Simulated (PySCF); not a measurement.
**Simulated absorption spectrum**

Species: C₅H₈S.
SMILES with atom numbers: `[CH3:1][CH2:2][CH2:3][CH:4]=[C:5]=[S:6]` (hydrogens: H7, H8, H9 on C1; H10, H11 on C2; H12, H13 on C3; H14 on C4)

Computed with PySCF 2.14.0, density-fitted response routines, TDDFT CAM-B3LYP/def2-SVPD, vertical, gas phase, core orbitals frozen in the response. Isolated species at its GFN2-xTB geometry (one conformer only). Torsions of this conformer, `[CH3:1][CH2:2][CH2:3][CH:4]=[C:5]=[S:6]`: C1–C2–C3–C4 -65°, C2–C3–C4–C5 113°.

Computed states:

```json
{"state": "S1", "E (eV)": "2.37", "f": "0.0000"}
{"state": "S2", "E (eV)": "5.54", "f": "0.012"}
{"state": "S3", "E (eV)": "5.83", "f": "0.011"}
{"state": "S4", "E (eV)": "5.92", "f": "0.0009"}
{"state": "S5", "E (eV)": "6.64", "f": "0.275"}
{"state": "S6", "E (eV)": "6.65", "f": "0.418"}
{"state": "S7", "E (eV)": "6.73", "f": "0.0020"}
{"state": "S8", "E (eV)": "7.01", "f": "0.034"}
```

Each state is given a Gaussian of 0.25 eV full width at half maximum, with ε(max) = 2.175×10⁸ f / Δν̃ (Δν̃ the width in cm⁻¹). The width is an assumption, not a result. The curve ends short of the highest state used, and states not computed would add to its high-energy end.

Problem. What does the envelope look like, and where are its maxima?

Solution. 
(E (eV), ε (L mol⁻¹ cm⁻¹)): (1.99, 0), (2.15, 0), (2.30, 0), (2.45, 0), (2.60, 0), (2.76, 0), (2.91, 0), (3.06, 0), (3.21, 0), (3.37, 0), (3.52, 0), (3.67, 0), (3.82, 0), (3.97, 0), (4.13, 0), (4.28, 0), (4.43, 0), (4.58, 0), (4.74, 0), (4.89, 0), (5.04, 0), (5.19, 6), (5.35, 271), (5.50, 1189), (5.65, 974), (5.80, 1213), (5.96, 636), (6.11, 56), (6.26, 95), (6.41, 6042)

Maxima: 224 nm (5.54 eV), ε about 1300, made up of S2 (98%); 213 nm (5.83 eV), ε about 1200, made up of S3 (92%) (ε in L mol⁻¹ cm⁻¹; maxima over ε = 5, shares over 10%). At its high-energy end, 6.41 eV, the curve is still rising (ε about 6000, from S5 and S6).

Problem. On this curve, what absorbance would a 10⁻⁴ mol/L sample give at 222 nm over a 1 cm path?

Solution. 222 nm is 5.585 eV, where ε is about 1200 L mol⁻¹ cm⁻¹, so A = ε c l ≈ 0.12 (Beer–Lambert, with the gas-phase spectrum and the assumed width).

Problem. Coming from long wavelengths, where does ε first pass 100 L mol⁻¹ cm⁻¹?

Solution. At about 234 nm (5.30 eV), 2.93 eV above S1.

Problem. What would ε be at 5.54 eV, the highest of these maxima, with half the width (0.125 eV)?

Solution. About 2480 L mol⁻¹ cm⁻¹ against 1270, a factor of about 1.95; a lone state at its own centre would give exactly 2.

The TDDFT CAM-B3LYP/def2-SVPD run behind this (14 atoms in its input) took 27 s of wall time on one thread (processor not recorded).
